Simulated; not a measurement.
Two isomers of C2H3NS: A = `SC1=NC1`, B = `N=CC=S`.

Gas-phase electronic energies from the program, PBE0-D4/def2-TZVP geometries. CCSD(T)/CBS is the MP2 limit (def2-TZVPP, def2-QZVPP) plus CCSD(T) − MP2 in def2-TZVPP, frozen cores. DFT in def2-TZVPP. B3LYP here is the variant with VWN-RPA as its local correlation; programs differ in this. One conformer a species, not always the lowest.

A:

Z-matrix (Å, degrees):
```
C
C 1 1.440
N 1 1.523 2 49.9
H 1 1.087 2 120.2 3 -101.1
H 1 1.087 2 120.2 3 101.0
S 2 1.710 1 151.7 3 -180.0
H 6 1.342 2 95.2 1 -0.0
```

B:

```xyz
7

N    -1.3347   -0.4277    0.6566
C    -0.4090   -0.5514   -0.1953
C     0.7818    0.3237   -0.3156
S     1.0930    1.5879    0.6296
H    -1.1321    0.3808    1.2583
H    -0.4718   -1.3691   -0.9167
H     1.4728    0.0558   -1.1169
```

Problem. Which is lower in electronic energy at CCSD(T)/CBS, and by how much? (Estimate.)

Solution. The program gave: B, by 18.5 kcal/mol.

Problem. Give E(B) − E(A) in kcal/mol with B2PLYP, B3LYP-D4, ωB97M-V, PBE0-D4, B3LYP, CCSD/def2-TZVPP, PBE-D4. (Estimate.)

Solution. The program gave: B2PLYP -18.0, B3LYP-D4 -18.4, ωB97M-V -16.0, PBE0-D4 -13.7, B3LYP -18.1, CCSD/def2-TZVPP -18.1, PBE-D4 -14.3. None reverses the order clearly.

Problem. Does the order hold for the free energy at 298.15 K (harmonic terms from PBE0-D4)? (An estimate is asked.)

Solution. The calculation gave: Yes: G(B) − G(A) = -17.2 kcal/mol, for one conformer each.

Largest T1 diagnostic: 0.015.

From BLYP to BHLYP (50 % exact exchange), in def2-TZVPP and without D4, E(B) − E(A) moves by +0.8 kcal/mol. At CCSD(T), def2-SVP lies −0.7 kcal/mol from the extrapolated value and def2-TZVPP −0.1 kcal/mol.

Wall times of runs on species here (7 atoms): PBE-D4/def2-TZVPP single point (2 runs), 1.8 to 2.2 s each; PBE0-D4/def2-TZVPP single point (2 runs), 2 to 2.5 s each; B97M-V/def2-TZVPP single point (2 runs), 5.5 to 8 s each; wB97M-V/def2-TZVPP single point (2 runs), 7 to 9 s each; PBE0-D4/def2-TZVP relaxation (2 runs), 18 to 19 s each; PBE0-D4/def2-TZVP vibrational analysis (2 runs), 66 to 80 s each. They ran on 2 threads of AMD EPYC 7B13 or Arm Neoverse V1. The hosts were shared, so the times are rough. The program was a development build.
